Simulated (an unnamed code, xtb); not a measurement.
## Two structures of C2FO−

Structure X is `[C]=C([O-])F`, a singlet and structure Y is a singlet given by its coordinates. Both are isolated ions in the gas phase, relaxed with B3LYP-D3(BJ)/def2-SVPD.

X (Å):

```xyz
4

C    -0.4233    1.7310   -1.9291
C    -0.4404    2.5274   -0.8250
F    -1.3801    0.6385   -1.7261
O     0.1983    1.7470   -2.9965
```

Y (Å):

```yaml
atoms:
  - { symbol: C, position_ang: [0.7082, -0.1678, -0.2648] }
  - { symbol: C, position_ang: [0.2002, 0.9884, -0.0076] }
  - { symbol: F, position_ang: [1.7171, -0.4601, -1.1885] }
  - { symbol: O, position_ang: [-0.4437, 1.9296, 0.4264] }
```

Close contacts (Å): C1–C2 1.29, C1–F3 1.40, C2–O4 1.22.

Which of the two would you expect CCSD(T)/def2-TZVPPD electronic energies to favour?

Structure Y; the calculation gives E(Y) − E(X) = −108.7 kJ/mol.

How the difference moves with the method:

```json
{"level": "GFN2-xTB", "geometry": "GFN2-xTB", "E(Y) − E(X) (kJ/mol)": "−208.4", "departure from the last row (kJ/mol)": "−99.7", "job, with rough time for the two": "optimisation"}
{"level": "HF/STO-3G", "geometry": "GFN2-xTB", "E(Y) − E(X) (kJ/mol)": "−232.3", "departure from the last row (kJ/mol)": "−123.6", "job, with rough time for the two": "single point, 0.5 s"}
{"level": "r2SCAN-D4/def2-SVPD", "geometry": "GFN2-xTB", "E(Y) − E(X) (kJ/mol)": "−132.7", "departure from the last row (kJ/mol)": "−23.9", "job, with rough time for the two": "single point, 4.6 s"}
{"level": "B3LYP-D3(BJ)/def2-SVPD", "geometry": "B3LYP-D3(BJ)/def2-SVPD", "E(Y) − E(X) (kJ/mol)": "−113.8", "departure from the last row (kJ/mol)": "−5.1", "job, with rough time for the two": "optimisation, 47 s"}
{"level": "HF/def2-TZVPPD", "geometry": "B3LYP-D3(BJ)/def2-SVPD", "E(Y) − E(X) (kJ/mol)": "−58.0", "departure from the last row (kJ/mol)": "+50.7", "job, with rough time for the two": "part of the CCSD(T) run"}
{"level": "MP2/def2-TZVPPD", "geometry": "B3LYP-D3(BJ)/def2-SVPD", "E(Y) − E(X) (kJ/mol)": "−134.6", "departure from the last row (kJ/mol)": "−25.9", "job, with rough time for the two": "part of the CCSD(T) run"}
{"level": "CCSD(T)/def2-TZVPPD", "geometry": "B3LYP-D3(BJ)/def2-SVPD", "E(Y) − E(X) (kJ/mol)": "−108.7", "departure from the last row (kJ/mol)": "", "job, with rough time for the two": "single point, 1.9 min"}
```

The levels shown agree on the order. The largest departure from CCSD(T)/def2-TZVPPD is that of HF/STO-3G, 123.6 kJ/mol.

With harmonic frequencies from B3LYP-D3(BJ)/def2-SVPD (ideal gas, rigid rotor, one conformer each, 298.15 K, 1 atm): on the last row, ΔE + ΔZPE = −106.2, ΔH = −106.1, ΔG = −105.3 kJ/mol.

The T1 diagnostic of structures X and Y is large, so the coupled-cluster value is less sure. The correlated steps freeze 4 core orbitals. Codes used: unnamed code, xtb 6.7.1; the last row on 1 thread of Intel(R) Xeon(R) Processor @ 2.50GHz (Skylake/Cascade Lake) on a shared host.

Wall time of the runs with 4 atoms in the input: unnamed code (10 runs), 0.23 to 71 s each. They ran on one thread of Intel Xeon at 2.5 GHz (Skylake/Cascade Lake). The machines were shared, so the times are rough. The unnamed code was a development build.
